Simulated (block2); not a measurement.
# A workflow on AlH (SMILES [AlH]), part 2 of 4

block2 0.5.4. Earlier steps stand in the parts before.

## (3) The energy at DMRG/cc-pVDZ (start occupation bias 0.2) (run 2)

Contents of job.py:

```python
import numpy as np
from pyscf import gto, scf
from pyblock2._pyscf.ao2mo import integrals as itg
from pyblock2.driver.core import DMRGDriver, SymmetryTypes

geom = """
Al     0.000000     0.000000     0.000000
H      0.000000     0.000000     1.613470
"""
mol = gto.M(
    atom=geom,
    basis="cc-pvdz",
    verbose=4,
    max_memory=2000,
)
print("basis functions         : %d" % (mol.nao))
mf = scf.RHF(mol)
mf.conv_tol = 1e-10
mf.max_cycle = 200
mf.kernel()
if not mf.converged:
    mf = mf.newton().run(mf.mo_coeff, mf.mo_occ)
print("E(SCF)                  : %.10f" % (mf.e_tot))
ncas, n_elec, spin, ecore, h1e, g2e, orb_sym = itg.get_rhf_integrals(mf, ncore=5, ncas=18, pg_symm=False, g2e_symm=1)
dmrg = DMRGDriver(scratch="./tmp", symm_type=SymmetryTypes.SU2, stack_mem=1500 << 20, n_threads=1)
# order the orbitals along the chain
idx = dmrg.orbital_reordering(h1e, g2e, method="fiedler")
print("orbital order:", idx.tolist())
h1e = h1e[np.ix_(idx, idx)]
g2e = g2e[np.ix_(idx, idx, idx, idx)]
orb_sym = np.array(orb_sym)[idx]
dmrg.initialize_system(n_sites=ncas, n_elec=n_elec, spin=spin, orb_sym=orb_sym)
mpo = dmrg.get_qc_mpo(h1e=h1e, g2e=g2e, ecore=ecore, iprint=1)
occs = np.array([1.8] * 2 + [0.2] * 16)[idx]
psi = dmrg.get_random_mps(tag="GS", bond_dim=5, nroots=1, occs=occs)
bond_dims = [5] * 3 + [10] * 4
noises = [0.0001] * 3 + [1e-05] * 4 + [0]
thrds = [1e-09] * 7
e = dmrg.dmrg(mpo, psi, n_sweeps=13, tol=1e-06, bond_dims=bond_dims, noises=noises, thrds=thrds, iprint=2)
ms, dws, es = dmrg.get_dmrg_results()
print("DW                      : %.3e" % (dws[-1]))
print("E(final)                : %.10f" % (e))
dm1 = dmrg.get_1pdm(psi)
print("occupation numbers      :", np.round(np.linalg.eigvalsh(dm1)[::-1], 5).tolist())
c_act = mf.mo_coeff[:, 5:23][:, idx]
dm_ao = c_act @ dm1 @ c_act.T + 2 * mf.mo_coeff[:, :5] @ mf.mo_coeff[:, :5].T
print("dipole moment (debye)   :", np.round(scf.hf.dip_moment(mol, dm_ao, verbose=0), 4).tolist())
print(f"max block entropy       : {max(dmrg.get_bipartite_entanglement(psi)):.4f}")
csf, coef = dmrg.get_csf_coefficients(psi, cutoff=0.08, iprint=1)
print(f"c0^2                    : {np.max(np.abs(coef)) ** 2:.4f}")
```

On the command line:

```console
$ python job.py
```

Output:

```text
[INPUT] verbose = 4
[INPUT] num. atoms = 2
[INPUT] num. electrons = 14
[INPUT] charge = 0
[INPUT] spin (= nelec alpha-beta = 2S) = 0
[INPUT] symmetry False subgroup None
[INPUT] Mole.unit = angstrom
[INPUT] Symbol           X                Y                Z      unit          X                Y                Z       unit  Magmom
[INPUT]  1 Al     0.000000000000   0.000000000000   0.000000000000 AA    0.000000000000   0.000000000000   0.000000000000 Bohr   0.0
[INPUT]  2 H      0.000000000000   0.000000000000   1.613470000000 AA    0.000000000000   0.000000000000   3.049016410202 Bohr   0.0

nuclear repulsion = 4.26367006635388
number of shells = 8
number of NR pGTOs = 48
number of NR cGTOs = 23
basis = cc-pvdz
ecp = {}
CPU time:         0.52
basis functions         : 23

******** <class 'pyscf.scf.hf.RHF'> ********
method = RHF
initial guess = minao
damping factor = 0
level_shift factor = 0
DIIS = <class 'pyscf.scf.diis.CDIIS'>
diis_start_cycle = 1
diis_space = 8
diis_damp = 0
SCF conv_tol = 1e-10
SCF conv_tol_grad = None
SCF max_cycles = 200
direct_scf = True
direct_scf_tol = 1e-13
chkfile to save SCF result = tmp9gn41muf
max_memory 2000 MB (current use 100 MB)
Set gradient conv threshold to 1e-05
Initial guess from minao.
init E= -242.236570893161
  HOMO = -0.170114607016176  LUMO = 0.00535755716065554  gap/eV = 4.77484
cycle= 1 E= -242.444463933966  delta_E= -0.208  |g|= 0.115  |ddm|= 0.996
  HOMO = -0.289218632532136  LUMO = 0.0260102912691045  gap/eV = 8.57782
cycle= 2 E= -242.45290348571  delta_E= -0.00844  |g|= 0.0261  |ddm|= 0.315
  HOMO = -0.285698953759231  LUMO = 0.032776792721178  gap/eV = 8.66617
cycle= 3 E= -242.453489513582  delta_E= -0.000586  |g|= 0.00532  |ddm|= 0.0884
  HOMO = -0.285721442215809  LUMO = 0.0325901590650482  gap/eV = 8.66170
cycle= 4 E= -242.453519745933  delta_E= -3.02e-05  |g|= 0.000693  |ddm|= 0.0233
  HOMO = -0.28580020620213  LUMO = 0.0324459123316576  gap/eV = 8.65992
cycle= 5 E= -242.45352031968  delta_E= -5.74e-07  |g|= 0.000111  |ddm|= 0.00407
  HOMO = -0.285796603791896  LUMO = 0.0324367499662237  gap/eV = 8.65957
cycle= 6 E= -242.45352033527  delta_E= -1.56e-08  |g|= 9.79e-06  |ddm|= 0.000881
  HOMO = -0.285794147819328  LUMO = 0.0324382665982808  gap/eV = 8.65955
cycle= 7 E= -242.453520335368  delta_E= -9.75e-11  |g|= 7.44e-07  |ddm|= 7.85e-05
  HOMO = -0.285794139344879  LUMO = 0.0324383229611241  gap/eV = 8.65955
Extra cycle  E= -242.453520335368  delta_E= -2.56e-13  |g|= 2.18e-07  |ddm|= 4.73e-06
converged SCF energy = -242.453520335368
E(SCF)                  : -242.4535203354
orbital order: [12, 11, 7, 8, 3, 2, 5, 9, 10, 1, 6, 4, 0, 13, 14, 16, 15, 17]
integral symmetrize error =  0.0
integral cutoff error =  5.532227775061312e-21
mpo terms =      58543

Build MPO | Nsites =    18 | Nterms =      58543 | Algorithm = FastBIP | Cutoff = 1.00e-20
 Site =     0 /    18 .. Mmpo =    14 DW = 0.00e+00 NNZ =       14 SPT = 0.0000 Tmvc = 0.002 T = 0.007
 Site =     1 /    18 .. Mmpo =    50 DW = 0.00e+00 NNZ =       56 SPT = 0.9200 Tmvc = 0.002 T = 0.009
 Site =     2 /    18 .. Mmpo =    80 DW = 0.00e+00 NNZ =      892 SPT = 0.7770 Tmvc = 0.003 T = 0.012
 Site =     3 /    18 .. Mmpo =   110 DW = 0.00e+00 NNZ =     1131 SPT = 0.8715 Tmvc = 0.003 T = 0.013
 Site =     4 /    18 .. Mmpo =   148 DW = 0.00e+00 NNZ =     1728 SPT = 0.8939 Tmvc = 0.003 T = 0.015
 Site =     5 /    18 .. Mmpo =   194 DW = 0.00e+00 NNZ =     2389 SPT = 0.9168 Tmvc = 0.004 T = 0.017
 Site =     6 /    18 .. Mmpo =   248 DW = 0.00e+00 NNZ =     3120 SPT = 0.9352 Tmvc = 0.005 T = 0.018
 Site =     7 /    18 .. Mmpo =   310 DW = 0.00e+00 NNZ =     3757 SPT = 0.9511 Tmvc = 0.005 T = 0.020
 Site =     8 /    18 .. Mmpo =   380 DW = 0.00e+00 NNZ =     4388 SPT = 0.9628 Tmvc = 0.006 T = 0.022
 Site =     9 /    18 .. Mmpo =   310 DW = 0.00e+00 NNZ =    24572 SPT = 0.7914 Tmvc = 0.008 T = 0.042
 Site =    10 /    18 .. Mmpo =   248 DW = 0.00e+00 NNZ =     3750 SPT = 0.9512 Tmvc = 0.003 T = 0.013
 Site =    11 /    18 .. Mmpo =   194 DW = 0.00e+00 NNZ =     3081 SPT = 0.9360 Tmvc = 0.002 T = 0.010
 Site =    12 /    18 .. Mmpo =   148 DW = 0.00e+00 NNZ =     2392 SPT = 0.9167 Tmvc = 0.002 T = 0.008
 Site =    13 /    18 .. Mmpo =   110 DW = 0.00e+00 NNZ =     1737 SPT = 0.8933 Tmvc = 0.001 T = 0.006
 Site =    14 /    18 .. Mmpo =    80 DW = 0.00e+00 NNZ =     1138 SPT = 0.8707 Tmvc = 0.001 T = 0.004
 Site =    15 /    18 .. Mmpo =    50 DW = 0.00e+00 NNZ =      931 SPT = 0.7672 Tmvc = 0.001 T = 0.003
 Site =    16 /    18 .. Mmpo =    14 DW = 0.00e+00 NNZ =       55 SPT = 0.9214 Tmvc = 0.000 T = 0.000
 Site =    17 /    18 .. Mmpo =     1 DW = 0.00e+00 NNZ =       14 SPT = 0.0000 Tmvc = 0.000 T = 0.000
Ttotal =      0.219 Tmvc-total = 0.050 MPO bond dimension =   380 MaxDW = 0.00e+00
NNZ =        55145 SIZE =       602596 SPT = 0.9085

[... 22 lines left out ...]
 --> Site =    0-   1 .. Mmps =    1 Ndav =   5 E =   -241.6920399257 Error = 0.00e+00 FLOPS = 2.74e+06 Tdav = 0.00 T = 0.00
[... 4 lines left out ...]
 --> Site =    5-   6 .. Mmps =    5 Ndav =   6 E =   -241.7692006284 Error = 0.00e+00 FLOPS = 4.68e+07 Tdav = 0.00 T = 0.01
[... 4 lines left out ...]
 --> Site =   10-  11 .. Mmps =    5 Ndav =   8 E =   -242.4673555949 Error = 2.70e-04 FLOPS = 8.07e+07 Tdav = 0.00 T = 0.02
[... 4 lines left out ...]
 --> Site =   15-  16 .. Mmps =    5 Ndav =   3 E =   -242.4764747224 Error = 4.74e-09 FLOPS = 2.21e+07 Tdav = 0.00 T = 0.00
[... 13 lines left out ...]
 <-- Site =   13-  14 .. Mmps =    5 Ndav =   4 E =   -242.4776087332 Error = 1.43e-05 FLOPS = 9.41e+07 Tdav = 0.00 T = 0.01
[... 4 lines left out ...]
 <-- Site =    8-   9 .. Mmps =    5 Ndav =   5 E =   -242.4817517218 Error = 2.46e-05 FLOPS = 1.59e+08 Tdav = 0.00 T = 0.06
[... 4 lines left out ...]
 <-- Site =    3-   4 .. Mmps =    5 Ndav =   4 E =   -242.5018396578 Error = 5.04e-07 FLOPS = 9.98e+07 Tdav = 0.00 T = 0.01
[... 13 lines left out ...]
 --> Site =    1-   2 .. Mmps =    5 Ndav =   2 E =   -242.5022487647 Error = 9.35e-14 FLOPS = 3.03e+07 Tdav = 0.00 T = 0.00
[... 4 lines left out ...]
 --> Site =    6-   7 .. Mmps =    5 Ndav =   4 E =   -242.5023658919 Error = 3.35e-05 FLOPS = 1.21e+08 Tdav = 0.00 T = 0.02
[... 4 lines left out ...]
 --> Site =   11-  12 .. Mmps =    5 Ndav =   6 E =   -242.5086545644 Error = 2.22e-03 FLOPS = 1.90e+08 Tdav = 0.00 T = 0.02
[... 4 lines left out ...]
 --> Site =   16-  17 .. Mmps =    5 Ndav =   1 E =   -242.5054414950 Error = 5.47e-14 FLOPS = 5.74e+06 Tdav = 0.00 T = 0.00
[... 13 lines left out ...]
 <-- Site =   12-  13 .. Mmps =   10 Ndav =   5 E =   -242.5055925242 Error = 8.95e-07 FLOPS = 2.90e+08 Tdav = 0.00 T = 0.01
[... 4 lines left out ...]
 <-- Site =    7-   8 .. Mmps =   10 Ndav =   7 E =   -242.5189557878 Error = 5.11e-07 FLOPS = 3.81e+08 Tdav = 0.00 T = 0.03
[... 4 lines left out ...]
 <-- Site =    2-   3 .. Mmps =   10 Ndav =   3 E =   -242.5197024014 Error = 2.85e-09 FLOPS = 3.00e+08 Tdav = 0.00 T = 0.01
[... 13 lines left out ...]
 --> Site =    2-   3 .. Mmps =   10 Ndav =   1 E =   -242.5197025495 Error = 1.76e-08 FLOPS = 2.43e+08 Tdav = 0.00 T = 0.01
[... 4 lines left out ...]
 --> Site =    7-   8 .. Mmps =   10 Ndav =   3 E =   -242.5200942091 Error = 1.94e-06 FLOPS = 4.55e+08 Tdav = 0.00 T = 0.03
[... 4 lines left out ...]
 --> Site =   12-  13 .. Mmps =   10 Ndav =   5 E =   -242.5226141828 Error = 2.80e-06 FLOPS = 5.76e+08 Tdav = 0.00 T = 0.02
[... 13 lines left out ...]
 <-- Site =   16-  17 .. Mmps =    3 Ndav =   1 E =   -242.5226228340 Error = 0.00e+00 FLOPS = 1.73e+07 Tdav = 0.00 T = 0.00
[... 4 lines left out ...]
 <-- Site =   11-  12 .. Mmps =   10 Ndav =   6 E =   -242.5231396163 Error = 3.45e-04 FLOPS = 6.97e+08 Tdav = 0.00 T = 0.03
[... 4 lines left out ...]
 <-- Site =    6-   7 .. Mmps =   10 Ndav =   4 E =   -242.5229960359 Error = 1.31e-05 FLOPS = 4.30e+08 Tdav = 0.00 T = 0.03
[... 4 lines left out ...]
 <-- Site =    1-   2 .. Mmps =   10 Ndav =   1 E =   -242.5230007346 Error = 6.82e-12 FLOPS = 8.56e+07 Tdav = 0.00 T = 0.01
[... 13 lines left out ...]
 --> Site =    3-   4 .. Mmps =   10 Ndav =   3 E =   -242.5230009778 Error = 5.72e-07 FLOPS = 4.28e+08 Tdav = 0.00 T = 0.02
[... 4 lines left out ...]
 --> Site =    8-   9 .. Mmps =   10 Ndav =   4 E =   -242.5230029135 Error = 2.28e-06 FLOPS = 4.59e+08 Tdav = 0.00 T = 0.10
[... 4 lines left out ...]
 --> Site =   13-  14 .. Mmps =   10 Ndav =   3 E =   -242.5230096967 Error = 3.57e-08 FLOPS = 4.16e+08 Tdav = 0.00 T = 0.02
[... 13 lines left out ...]
 <-- Site =   15-  16 .. Mmps =    7 Ndav =   1 E =   -242.5230096546 Error = 5.50e-32 FLOPS = 6.00e+07 Tdav = 0.00 T = 0.01
[... 4 lines left out ...]
 <-- Site =   10-  11 .. Mmps =   10 Ndav =   4 E =   -242.5231048795 Error = 6.00e-05 FLOPS = 4.99e+08 Tdav = 0.00 T = 0.03
[... 4 lines left out ...]
 <-- Site =    5-   6 .. Mmps =   10 Ndav =   1 E =   -242.5230144659 Error = 1.38e-18 FLOPS = 3.00e+08 Tdav = 0.00 T = 0.02
 <-- Site =    4-   5 .. Mmps =   10 Ndav =   2 E =   -242.5230145588 Error = 1.03e-09 FLOPS = 3.19e+08 Tdav = 0.00 T = 0.02
 <-- Site =    3-   4 .. Mmps =   10 Ndav =   2 E =   -242.5230156680 Error = 1.88e-08 FLOPS = 4.32e+08 Tdav = 0.00 T = 0.01
 <-- Site =    2-   3 .. Mmps =   10 Ndav =   1 E =   -242.5230156277 Error = 1.34e-16 FLOPS = 2.77e+08 Tdav = 0.00 T = 0.01
 <-- Site =    1-   2 .. Mmps =    9 Ndav =   1 E =   -242.5230156277 Error = 1.36e-21 FLOPS = 8.04e+07 Tdav = 0.00 T = 0.01
 <-- Site =    0-   1 .. Mmps =    3 Ndav =   1 E =   -242.5230156277 Error = 6.06e-26 FLOPS = 1.29e+07 Tdav = 0.00 T = 0.00
[... 8 lines left out ...]
Sweep =    8 | Direction =  forward | Bond dimension =   10 | Noise =  0.00e+00 | Dav threshold =  1.00e-07
 --> Site =    0-   1 .. Mmps =    3 Ndav =   1 E =   -242.5230156277 Error = 0.00e+00 FLOPS = 1.32e+07 Tdav = 0.00 T = 0.00
 --> Site =    1-   2 .. Mmps =    7 Ndav =   1 E =   -242.5230156277 Error = 2.67e-21 FLOPS = 6.46e+07 Tdav = 0.00 T = 0.01
 --> Site =    2-   3 .. Mmps =   10 Ndav =   1 E =   -242.5230156277 Error = 1.96e-22 FLOPS = 2.19e+08 Tdav = 0.00 T = 0.01
 --> Site =    3-   4 .. Mmps =   10 Ndav =   2 E =   -242.5230156775 Error = 1.76e-08 FLOPS = 4.13e+08 Tdav = 0.00 T = 0.02
 --> Site =    4-   5 .. Mmps =   10 Ndav =   1 E =   -242.5230156368 Error = 7.41e-19 FLOPS = 2.05e+08 Tdav = 0.00 T = 0.02
 --> Site =    5-   6 .. Mmps =   10 Ndav =   1 E =   -242.5230156368 Error = 1.58e-18 FLOPS = 2.44e+08 Tdav = 0.00 T = 0.02
 --> Site =    6-   7 .. Mmps =   10 Ndav =   3 E =   -242.5230392816 Error = 1.79e-05 FLOPS = 4.56e+08 Tdav = 0.00 T = 0.03
 --> Site =    7-   8 .. Mmps =   10 Ndav =   3 E =   -242.5230344038 Error = 2.18e-05 FLOPS = 5.60e+08 Tdav = 0.00 T = 0.03
 --> Site =    8-   9 .. Mmps =   10 Ndav =   2 E =   -242.5230088248 Error = 5.98e-08 FLOPS = 3.94e+08 Tdav = 0.00 T = 0.09
 --> Site =    9-  10 .. Mmps =   10 Ndav =   4 E =   -242.5230759765 Error = 3.69e-05 FLOPS = 3.90e+08 Tdav = 0.00 T = 0.09
 --> Site =   10-  11 .. Mmps =   10 Ndav =   4 E =   -242.5231024139 Error = 6.03e-05 FLOPS = 5.01e+08 Tdav = 0.00 T = 0.03
 --> Site =   11-  12 .. Mmps =   10 Ndav =   5 E =   -242.5235242033 Error = 3.40e-04 FLOPS = 6.72e+08 Tdav = 0.00 T = 0.03
 --> Site =   12-  13 .. Mmps =   10 Ndav =   3 E =   -242.5230140975 Error = 2.12e-06 FLOPS = 4.16e+08 Tdav = 0.00 T = 0.02
 --> Site =   13-  14 .. Mmps =   10 Ndav =   1 E =   -242.5230061611 Error = 1.47e-18 FLOPS = 3.42e+08 Tdav = 0.00 T = 0.01
 --> Site =   14-  15 .. Mmps =   10 Ndav =   1 E =   -242.5230061611 Error = 5.05e-21 FLOPS = 2.35e+08 Tdav = 0.00 T = 0.01
 --> Site =   15-  16 .. Mmps =    8 Ndav =   1 E =   -242.5230061611 Error = 1.47e-24 FLOPS = 7.42e+07 Tdav = 0.00 T = 0.01
 --> Site =   16-  17 .. Mmps =    4 Ndav =   1 E =   -242.5230061611 Error = 3.15e-22 FLOPS = 5.06e+06 Tdav = 0.00 T = 0.00
Time elapsed =      3.354 | E =    -242.5235242033 | DE = 3.50e-06 | DW = 3.39587e-04
Time sweep =        0.434 | 5.71 MFLOP/SWP
 | Dmem = 43.4 KB (4%) | Imem = 29.4 KB (97%) | Hmem = 828 KB | Wmem = 1.06 KB | Pmem = 0 B
 | Tread = 0.003 | Twrite = 0.004 | Tfpread = 0.001 | Tfpwrite = 0.001 | Tmporead = 0.000
 | data = 298 KB | cpsd = 198 KB | Tasync = 0.000
 | Trot = 0.007 | Tctr = 0.001 | Tint = 0.001 | Tmid = 0.000 | Tdctr = 0.004 | Tdiag = 0.006 | Tinfo = 0.022
 | Teff = 0.359 | Tprt = 0.000 | Teig = 0.014 | Tblk = 0.395 | Tmve = 0.037 | Tdm = 0.000 | Tsplt = 0.002 | Tsvd = 0.000 | Torth = 0.000

Sweep =    9 | Direction = backward | Bond dimension =   10 | Noise =  0.00e+00 | Dav threshold =  1.00e-07
 <-- Site =   16-  17 .. Mmps =    3 Ndav =   1 E =   -242.5230061611 Error = 0.00e+00 FLOPS = 1.21e+07 Tdav = 0.00 T = 0.00
 <-- Site =   15-  16 .. Mmps =    7 Ndav =   1 E =   -242.5230061611 Error = 8.90e-32 FLOPS = 7.22e+07 Tdav = 0.00 T = 0.01
 <-- Site =   14-  15 .. Mmps =    9 Ndav =   1 E =   -242.5230061611 Error = 6.34e-21 FLOPS = 2.34e+08 Tdav = 0.00 T = 0.01
 <-- Site =   13-  14 .. Mmps =   10 Ndav =   1 E =   -242.5230061611 Error = 2.58e-23 FLOPS = 3.18e+08 Tdav = 0.00 T = 0.01
 <-- Site =   12-  13 .. Mmps =   10 Ndav =   3 E =   -242.5230140990 Error = 2.11e-06 FLOPS = 4.18e+08 Tdav = 0.00 T = 0.02
 <-- Site =   11-  12 .. Mmps =   10 Ndav =   5 E =   -242.5235241983 Error = 3.40e-04 FLOPS = 6.58e+08 Tdav = 0.00 T = 0.02
 <-- Site =   10-  11 .. Mmps =   10 Ndav =   4 E =   -242.5231024193 Error = 6.04e-05 FLOPS = 5.00e+08 Tdav = 0.00 T = 0.03
 <-- Site =    9-  10 .. Mmps =   10 Ndav =   4 E =   -242.5230759485 Error = 3.67e-05 FLOPS = 3.94e+08 Tdav = 0.00 T = 0.09
 <-- Site =    8-   9 .. Mmps =   10 Ndav =   2 E =   -242.5230092139 Error = 6.78e-08 FLOPS = 4.09e+08 Tdav = 0.00 T = 0.09
 <-- Site =    7-   8 .. Mmps =   10 Ndav =   3 E =   -242.5230358164 Error = 2.18e-05 FLOPS = 5.47e+08 Tdav = 0.00 T = 0.03
 <-- Site =    6-   7 .. Mmps =   10 Ndav =   3 E =   -242.5230387339 Error = 1.67e-05 FLOPS = 4.55e+08 Tdav = 0.00 T = 0.03
 <-- Site =    5-   6 .. Mmps =   10 Ndav =   2 E =   -242.5230094250 Error = 1.03e-11 FLOPS = 3.26e+08 Tdav = 0.00 T = 0.02
 <-- Site =    4-   5 .. Mmps =   10 Ndav =   3 E =   -242.5230301457 Error = 6.78e-10 FLOPS = 3.35e+08 Tdav = 0.00 T = 0.02
 <-- Site =    3-   4 .. Mmps =   10 Ndav =   1 E =   -242.5230301443 Error = 7.39e-17 FLOPS = 3.31e+08 Tdav = 0.00 T = 0.01
 <-- Site =    2-   3 .. Mmps =   10 Ndav =   1 E =   -242.5230301443 Error = 2.37e-17 FLOPS = 2.37e+08 Tdav = 0.00 T = 0.01
 <-- Site =    1-   2 .. Mmps =    8 Ndav =   1 E =   -242.5230301443 Error = 8.65e-23 FLOPS = 8.05e+07 Tdav = 0.00 T = 0.01
 <-- Site =    0-   1 .. Mmps =    4 Ndav =   1 E =   -242.5230301443 Error = 3.39e-27 FLOPS = 1.20e+07 Tdav = 0.00 T = 0.00
Time elapsed =      3.775 | E =    -242.5235241983 | DE = 5.07e-09 | DW = 3.39620e-04
Time sweep =        0.421 | 5.89 MFLOP/SWP
 | Dmem = 43.4 KB (4%) | Imem = 29.4 KB (97%) | Hmem = 828 KB | Wmem = 1.06 KB | Pmem = 0 B
 | Tread = 0.001 | Twrite = 0.003 | Tfpread = 0.001 | Tfpwrite = 0.001 | Tmporead = 0.000
 | data = 297 KB | cpsd = 190 KB | Tasync = 0.000
 | Trot = 0.007 | Tctr = 0.001 | Tint = 0.001 | Tmid = 0.000 | Tdctr = 0.002 | Tdiag = 0.006 | Tinfo = 0.017
 | Teff = 0.353 | Tprt = 0.000 | Teig = 0.014 | Tblk = 0.388 | Tmve = 0.031 | Tdm = 0.000 | Tsplt = 0.001 | Tsvd = 0.000 | Torth = 0.000

DW                      : 3.396e-04
E(final)                : -242.5235241983
occupation numbers      : [1.96241, 1.8752, 0.05226, 0.05209, 0.02566, 0.00785, 0.00578, 0.00515, 0.0051, 0.00416, 0.00111, 0.00111, 0.00091, 0.00027, 0.00027, 0.00025, 0.00021, 0.0002]
dipole moment (debye)   : [-0.0, 0.0, 0.177]
max block entropy       : 0.2902
DTRIE T =      0.002
Number of CSF =          3 (cutoff =      0.08)
Sum of weights of included CSF =    0.935852431738196

CSF          0 000000000200200000  =   -0.958333855399286
CSF          1 000002000000200000  =    0.093409427817954
CSF          2 000020000000200000  =    0.093398780122972
c0^2                    : 0.9184
```

Run time: 5.7 s. Hardware: 1 thread of Arm Neoverse V1, shared host; peak memory 0.26 GiB.

Runs 3 to 8 aren't shown in full; the table further down has their settings and results.

[end of part 2 of 4]
